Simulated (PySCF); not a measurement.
Isomers of C5H8. The calculation used PySCF, PBE0-D3(BJ)/def2-SVP geometry optimisation, gas phase. One conformer each; no zero-point energy, no entropy. No frequencies were run at this level. Point groups hold within 0.08 Å.

**Question.** Order them by energy at this level, lowest first, and give relative energies in kcal/mol.
A. `[CH2:1]=[CH:2][CH2:3][CH:4]=[CH2:5]` with C1–C2–C3–C4 116°, C2–C3–C4–C5 117°
B. ethylidenecyclopropane (`CC=C1CC1`)
C. `C=C1C[C@@H]1C`
D. `[CH2:1]=[C:2]1[CH2:3][CH2:4][CH2:5]1` with C1–C2–C3–C4 -162°, C2–C3–C4–C5 -12°, C3–C4–C5–C2 12°, C1–C2–C5–C4 162°
E. `[CH2:1]=[CH:2][C:3](=[CH2:4])[CH3:5]` with C1–C2–C3–C4 180°
F. `[CH2:1]=[CH:2]/[CH:3]=[CH:4]\[CH3:5]` with C1–C2–C3–C4 180°

**Answer.** E (0.0), F (0.4), D (4.6), A (8.0), B (13.1), C (14.2).

As drawn, the highest has a three-membered ring, which the lowest lacks. Neighbours under 2.5 kcal/mol apart (C=CC(=C)C and C=C/C=C\C; CC=C1CC1 and C=C1C[C@@H]1C) can change places with a better method, another conformer or zero-point energy.

```csv
SMILES,E (Eh),E rel (kcal/mol),dipole (D),point group,"A, B, C (MHz)"
C=CC(=C)C,-194.93095,0.0,0.28,Cs,"8560, 4171, 2854"
C=C/C=C\C,-194.93024,0.4,0.60,Cs,"15906, 2640, 2297"
C=C1CCC1,-194.92369,4.6,0.53,Cs,"10518, 4611, 3464"
C=CCC=C,-194.91826,8.0,0.11,C2,"19576, 2359, 2342"
CC=C1CC1,-194.91001,13.1,0.13,Cs,"14226, 3150, 2717"
C=C1C[C@@H]1C,-194.90836,14.2,0.47,C1,"9195, 4064, 3182"
```

Time and hardware: 6 timed runs behind this (PBE0-D3(BJ)/def2-SVP geometry optimisation; inputs of 13 atoms) took 18 to 42 s of wall time each (median 24 s), on one thread of Arm Neoverse V2 or Intel Xeon Platinum 8488C (where recorded). Some hosts were shared with other jobs, which can slow a run.
